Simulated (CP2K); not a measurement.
# SO (sulfur oxide) at U-revPBE-D3(BJ)/TZV2P-MOLOPT-PBE-GTH (core potential)

Aim: the energy change on altering one bond length of SO (sulfur oxide) at U-revPBE-D3(BJ)/TZV2P-MOLOPT-PBE-GTH (core potential), from 2 runs. 

The calculation is run with CP2K 2026.2.

2 further runs of the same task are left out: 1 that didn't finish, 1 set aside as unsound or not needed.

## 1. The structure to begin with

The species is SO (2 atoms), meant as a triplet with charge 0. SMILES: `O=S`. Geometry: the measured bond length.

Bond lengths: O1–S2 1.481 Å.

## 2. The energy at U-revPBE-D3(BJ)/TZV2P-MOLOPT-PBE-GTH (core potential)

molecule.xyz reads:

```xyz
2

O      0.000000     0.000000     0.000000
S      0.000000     0.000000     1.481087
```

calc.inp reads:

```
&GLOBAL
 PROJECT calc
 RUN_TYPE ENERGY
 PRINT_LEVEL MEDIUM
&END
&FORCE_EVAL
 METHOD Quickstep
 &DFT
  BASIS_SET_FILE_NAME BASIS_MOLOPT_UZH
  POTENTIAL_FILE_NAME POTENTIAL_UZH
  MULTIPLICITY 3
  UNRESTRICTED_KOHN_SHAM T
  &QS
   METHOD GPW
   EPS_DEFAULT 1.0E-10
  &END
  &MGRID
   CUTOFF 400
   REL_CUTOFF 50
   NGRIDS 4
  &END
  &POISSON
   PERIODIC NONE
   POISSON_SOLVER MULTIPOLE
  &END
  &SCF
   SCF_GUESS ATOMIC
   EPS_SCF 1.0E-06
   MAX_SCF 50
   &OT
    MINIMIZER DIIS
    PRECONDITIONER FULL_ALL
   &END
   &OUTER_SCF
    EPS_SCF 1.0E-06
    MAX_SCF 10
   &END
  &END
  &XC
   &XC_FUNCTIONAL
    &PBE
     PARAMETRIZATION REVPBE
    &END
   &END
   &VDW_POTENTIAL
    POTENTIAL_TYPE PAIR_POTENTIAL
    &PAIR_POTENTIAL
     TYPE DFTD3(BJ)
     PARAMETER_FILE_NAME dftd3.dat
     REFERENCE_FUNCTIONAL revPBE
     R_CUTOFF 15
    &END
   &END
  &END
  &PRINT
   &MOMENTS
    PERIODIC F
    REFERENCE COM
    MAX_MOMENT 1
   &END
   &MO_CUBES
    NLUMO 3
    NHOMO -1
    WRITE_CUBE F
   &END
   &HIRSHFELD OFF
   &END
  &END
 &END
 &SUBSYS
  &CELL
   ABC 7 7 8.5
   PERIODIC NONE
  &END
  &TOPOLOGY
   COORD_FILE_NAME molecule.xyz
   COORD_FILE_FORMAT XYZ
   &CENTER_COORDINATES
   &END
  &END
  &KIND O
   BASIS_SET TZV2P-MOLOPT-PBE-GTH-q6
   POTENTIAL GTH-PBE-q6
  &END
  &KIND S
   BASIS_SET TZV2P-MOLOPT-PBE-GTH-q6
   POTENTIAL GTH-PBE-q6
  &END
 &END
&END
```

Run with:

```sh
$ OMP_NUM_THREADS=1 cp2k.psmp -i calc.inp -o calc.out
```

What it wrote:

```text
CP2K| version string:                                       CP2K version 2026.2
[...]
 GLOBAL| Method name                                                        CP2K
[...]
 GLOBAL| Run type                                                         ENERGY
[...]
 DFT| Spin unrestricted (spin-polarized) Kohn-Sham calculation               UKS
 DFT| Multiplicity                                                             3
[...]
 DFT| Charge                                                                   0
[...]
 FUNCTIONAL| PBE:
[...]
 QS| Method:                                                                 GPW
[...]
 QS| Density cutoff [a.u.]:                                                200.0
[...]
 QS| Relative density cutoff [a.u.]:                                        25.0
[...]
                             - Atoms:                                          2
[...]
                             - Spherical basis functions:                     58
[...]
 Number of electrons:                                                          7
[...]
     1 OT DIIS     0.15E+00    0.9     0.07433657       -25.2435362704 -2.52E+01
[...]
    33 OT DIIS     0.15E+00    0.9     0.00000074       -26.2124707819 -1.97E-10
  *** SCF run converged in    33 steps ***
[...]
  Overlap energy of the core charge distribution:               0.00000010936274
  Self energy of the core charge distribution:                -65.71460274504228
  Core Hamiltonian energy:                                     17.19138025720633
  Hartree energy:                                              28.03676208367106
  Exchange-correlation energy:                                 -5.72448061673297
  Dispersion energy:                                           -0.00152987032043
  Total energy:                                               -26.21247078185555
[...]
                     Mulliken Population Analysis
 #  Atom  Element  Kind  Atomic population (alpha,beta) Net charge  Spin moment
       1     O        1         3.447072     2.778826    -0.225897     0.668246
       2     S        2         3.552928     2.221174     0.225897     1.331754
 # Total charge and spin        7.000000     5.000000    -0.000000     2.000000
[...]
  Dipole moment [Debye]
    X= -0.6770225E-05 Y=  0.2332686E-05 Z=  0.1418577E+01  Total=      1.4185769
[...]
 WARNING : did not converge in ot_eigensolver
 number of iterations          299  exceeded maximum
 current gradient / target gradient   7.0197114223230625E-004  /    1.0000000000000001E-005
[...]
 WARNING : did not converge in ot_eigensolver
 number of iterations          299  exceeded maximum
 current gradient / target gradient   5.6715248640067789E-004  /    1.0000000000000001E-005
[...]
 HOMO - LUMO gap [eV] :    5.479369
 ENERGY| Total FORCE_EVAL ( QS ) energy [hartree]            -26.212470781855547
[...]
```

Run time: 33 s. Hardware: 1 thread of Arm Neoverse V1, shared host; peak memory 0.55 GiB.

## 3. The distorted shape at the same level

run.inp reads:

```
&GLOBAL
  PROJECT run
  RUN_TYPE ENERGY
  PRINT_LEVEL MEDIUM
&END GLOBAL

&FORCE_EVAL
  METHOD Quickstep
  &DFT
    BASIS_SET_FILE_NAME BASIS_MOLOPT_UZH
    POTENTIAL_FILE_NAME POTENTIAL_UZH
    CHARGE 0
    MULTIPLICITY 3
    UKS T
    &QS
      METHOD GPW
      EPS_DEFAULT 1.0E-10
    &END QS
    &MGRID
      CUTOFF 400
      REL_CUTOFF 50
      NGRIDS 4
    &END MGRID
    &POISSON
      PERIODIC NONE
      POISSON_SOLVER MULTIPOLE
    &END POISSON
    &SCF
      SCF_GUESS ATOMIC
      EPS_SCF 1.0E-06
      MAX_SCF 40
      &OT ON
        MINIMIZER DIIS
        PRECONDITIONER FULL_ALL
      &END OT
      &OUTER_SCF
        EPS_SCF 1.0E-06
        MAX_SCF 5
      &END OUTER_SCF
    &END SCF
    &XC
      &XC_FUNCTIONAL
        &PBE
          PARAMETRIZATION REVPBE
        &END PBE
      &END XC_FUNCTIONAL
      &VDW_POTENTIAL
        POTENTIAL_TYPE PAIR_POTENTIAL
        &PAIR_POTENTIAL
          TYPE DFTD3(BJ)
          PARAMETER_FILE_NAME dftd3.dat
          REFERENCE_FUNCTIONAL revPBE
          R_CUTOFF 15
        &END PAIR_POTENTIAL
      &END VDW_POTENTIAL
    &END XC
    &PRINT
      &MOMENTS
        PERIODIC F
        REFERENCE COM
        MAX_MOMENT 1
      &END MOMENTS
      &MO_CUBES
        NLUMO 5
        NHOMO -1
        WRITE_CUBE F
      &END MO_CUBES
      &HIRSHFELD OFF
      &END HIRSHFELD
    &END PRINT
  &END DFT
  &SUBSYS
    &CELL
      ABC [angstrom] 7 7 9.7
      PERIODIC NONE
    &END CELL
    &COORD
      UNIT bohr
      O      0.0000000     0.0000000    -2.2391611
      S      0.0000000     0.0000000     2.7988488
    &END COORD
    &TOPOLOGY
      &CENTER_COORDINATES
      &END CENTER_COORDINATES
    &END TOPOLOGY
    &KIND O
      BASIS_SET TZV2P-MOLOPT-PBE-GTH-q6
      POTENTIAL GTH-PBE-q6
    &END KIND
    &KIND S
      BASIS_SET TZV2P-MOLOPT-PBE-GTH-q6
      POTENTIAL GTH-PBE-q6
    &END KIND
  &END SUBSYS
&END FORCE_EVAL
```

Run with:

```sh
$ OMP_NUM_THREADS=1 cp2k.psmp run.inp > run.out
```

What it wrote:

```text
CP2K| version string:                                       CP2K version 2026.2
[...]
 GLOBAL| Method name                                                        CP2K
[...]
 GLOBAL| Run type                                                         ENERGY
[...]
 DFT| Spin unrestricted (spin-polarized) Kohn-Sham calculation               UKS
 DFT| Multiplicity                                                             3
[...]
 DFT| Charge                                                                   0
[...]
 FUNCTIONAL| PBE:
[...]
 QS| Method:                                                                 GPW
[...]
 QS| Density cutoff [a.u.]:                                                200.0
[...]
 QS| Relative density cutoff [a.u.]:                                        25.0
[...]
                             - Atoms:                                          2
[...]
                             - Spherical basis functions:                     58
[...]
 Number of electrons:                                                          7
[...]
     1 OT DIIS     0.15E+00    0.9     0.07752484       -25.4626187641 -2.55E+01
[...]
    20 OT DIIS     0.15E+00    1.0     0.00000091       -26.0173626999 -6.41E-09
  *** SCF run converged in    20 steps ***
[...]
  Overlap energy of the core charge distribution:               0.00000000000000
  Self energy of the core charge distribution:                -65.71460274504228
  Core Hamiltonian energy:                                     16.72806048217225
  Hartree energy:                                              28.49346120579490
  Exchange-correlation energy:                                 -5.52281231052757
  Dispersion energy:                                           -0.00146933231980
  Total energy:                                               -26.01736269992251
[...]
                     Mulliken Population Analysis
 #  Atom  Element  Kind  Atomic population (alpha,beta) Net charge  Spin moment
       1     O        1         3.935341     2.192231    -0.127572     1.743110
       2     S        2         3.064659     2.807769     0.127572     0.256890
 # Total charge and spin        7.000000     5.000000     0.000000     2.000000
[...]
  Dipole moment [Debye]
    X= -0.3138105E-01 Y= -0.2052292E-02 Z=  0.1358405E+01  Total=      1.3587692
[...]
 WARNING : did not converge in ot_eigensolver
 number of iterations          299  exceeded maximum
 current gradient / target gradient   1.7686432731027854E-004  /    1.0000000000000001E-005
[...]
 WARNING : did not converge in ot_eigensolver
 number of iterations          299  exceeded maximum
 current gradient / target gradient   4.3204274444879178E-004  /    1.0000000000000001E-005
[...]
 HOMO - LUMO gap [eV] :    0.756679
 ENERGY| Total FORCE_EVAL ( QS ) energy [hartree]            -26.017362699922508
[...]
```

Run time: 1.8 min. Hardware: 1 thread of Arm Neoverse V1, shared host; peak memory 0.59 GiB.

## 4. Outcome

Level: U-revPBE-D3(BJ)/TZV2P-MOLOPT-PBE-GTH (core potential).

```
                                                         quantity         value
                                        first shape: total energy  -26.21247 Eh
                                       first shape: dipole moment        1.42 D
                  first shape: HOMO energy (highest over α and β)      -6.00 eV
                   first shape: LUMO energy (lowest over α and β)      -4.16 eV
                                   first shape: dispersion energy  -4.02 kJ/mol
                                                first shape: ⟨S²⟩         2.006
                                    distorted shape: total energy  -26.01736 Eh
                                   distorted shape: dipole moment        1.36 D
              distorted shape: HOMO energy (highest over α and β)      -7.01 eV
               distorted shape: LUMO energy (lowest over α and β)      -6.25 eV
                               distorted shape: dispersion energy  -3.86 kJ/mol
                                            distorted shape: ⟨S²⟩         2.723
energy change with the O1–S2 bond stretched from 1.481 to 2.666 Å      5.309 eV
```

With the O1–S2 bond stretched from 1.481 to 2.666 Å the energy rises by 5.31 eV (122 kcal/mol). The first shape isn't relaxed at this level, so the change isn't measured from a minimum. ⟨S²⟩ (distorted shape) is 2.72 where a pure triplet has 2.00: the reference is spin-contaminated.
